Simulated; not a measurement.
Computed with an electronic-structure code on PBE0-D4/def2-TZVP structures; ΔE is electronic, products minus reactants. CBS: MP2 limit from def2 TZ/QZ plus the TZ coupled-cluster correction, frozen cores. This one scheme is used for every species. DFT in def2-TZVPP. B3LYP here is the variant with VWN-RPA as its local correlation; programs differ in this. HSE06 is defined as in plane-wave codes. Each species was taken in one conformer, which may not be the lowest.

Reaction (substitution at a C–S bond): `NC(N)(F)S` + NH₃ → `NC(N)(N)F` + H₂S

```csv
level,ΔE (kJ/mol),difference from CCSD(T)/CBS
r2SCAN-D4,-14.5,1.4
B97M-V,-16.6,-0.7
B3LYP-D4,-13.3,2.6
ωB97X-V,-18.7,-2.8
revPBE,-8.7,7.2
r2SCAN,-14.9,1.0
PBE0,-17.3,-1.4
B3LYP,-16.9,-1.0
r2SCANh,-16.9,-1.0
r2SCAN0,-19.8,-3.9
HSE06,-17.1,-1.2
HF/def2-SVP,-50.8,-34.9
SCS-MP2/def2-TZVPP,-18.6,-2.7
CCSD(T)/def2-TZVPP,-21.0,-5.1
HF/def2-QZVPP,-35.0,-19.1
MP2/def2-QZVPP,-12.8,3.1
CCSD(T)/CBS,-15.9,0
```

Largest T1 diagnostic among the species: 0.011.

In def2-TZVPP, CCSD(T) changes the Hartree–Fock value by +14.1 kJ/mol (the triples alone add +3.6 kJ/mol) and MP2 changes it by +19.3 kJ/mol. The D4 term adds +3.6 kJ/mol with B3LYP and +1.8 kJ/mol with PBE0; it sums over pairs of atoms, weighted by their polarisabilities, and B3LYP, whose exchange is more repulsive, gets the larger term. From PBE to PBE0 (25 % exact exchange), in def2-TZVPP and without D4, ΔE moves by −7.2 kJ/mol.

CCSD(T)/CBS has its own doubt, a few kJ/mol and more with outer-core shells, so smaller differences from it don't rank the levels.

Wall-clock times of runs on species here (3 to 11 atoms): PBE0-D4/def2-TZVPP single point (4 runs), 0.25 to 1.9 s each; PBE0-D4/def2-TZVP vibrational analysis (4 runs), 2.9 s to 1.7 min each. They ran on 2 to 4 threads of AMD EPYC 7R13 or Intel Xeon 6975P-C (where recorded). Some hosts were shared with other jobs. The program was a development build.
